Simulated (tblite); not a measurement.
H₂S, charge -1, doublet, at the geometry of the source list (a state made from the parent by changing its charge; the spin is typed, not shown lowest); GFN1-xTB (tblite 0.6.0).

tblite was given this input:
```
$ tblite run mol.xyz --method gfn1 --charge -1 --spin 1 --grad --json tblite.json --no-restart

# file mol.xyz
3

S     -0.03610000     0.61230000    -0.00000000
H     -0.93710000    -0.36240000    -0.00000000
H      0.97320000    -0.24990000     0.00000000
```

Question: Predict the main parts of the log of this tblite run.

Answer: 
```
xTB calculator
 | screened Coulomb repulsion
 | Coulomb electrostatics
 |  * isotropic Klopman-Ohno-Mataga-Nishimoto electrostatics
 |  * onsite third-order electrostatics
 | DFT-D3(BJ) dispersion correction

halogen bonding energy    0.0000000000000E+00 Eh
repulsion energy          2.0791784720706E-02 Eh
dispersion energy        -2.9625145259748E-04 Eh
number of electrons       9.0000000000000E+00 e
integral cutoff           1.9731147476801E+01 bohr

------------------------------------------------------------
  cycle        total energy    energy error   density error
------------------------------------------------------------
      1     -4.708822854660  -4.7293184E+00   3.3195793E-01
      2     -4.725938041519  -1.7115187E-02   2.1600066E-01
      3     -4.729709088304  -3.7710468E-03   1.4522269E-01
      4     -4.710228032522   1.9481056E-02   2.4635532E-01
      5     -4.730920068303  -2.0692036E-02   2.9290503E-02
      6     -4.730924854601  -4.7862981E-06   2.7812264E-02
      7     -4.731000600369  -7.5745768E-05   2.4909699E-02
      8     -4.731260742423  -2.6014205E-04   8.6099572E-04
      9     -4.731250494609   1.0247814E-05   5.2408532E-03
     10     -4.731257362734  -6.8681254E-06   3.0545860E-03
     11     -4.731260716771  -3.3540362E-06   4.8151926E-04
     12     -4.731260802561  -8.5789946E-08   1.9930414E-05
------------------------------------------------------------

electronic energy        -4.7517563358286E+00 Eh
total energy             -4.7312608025605E+00 Eh

Post processing:
 | Mayer-Wiberg bond orders

[Info] Tight-binding results written to 'tblite.txt'
[Info] JSON dump of results written to 'tblite.json'
```
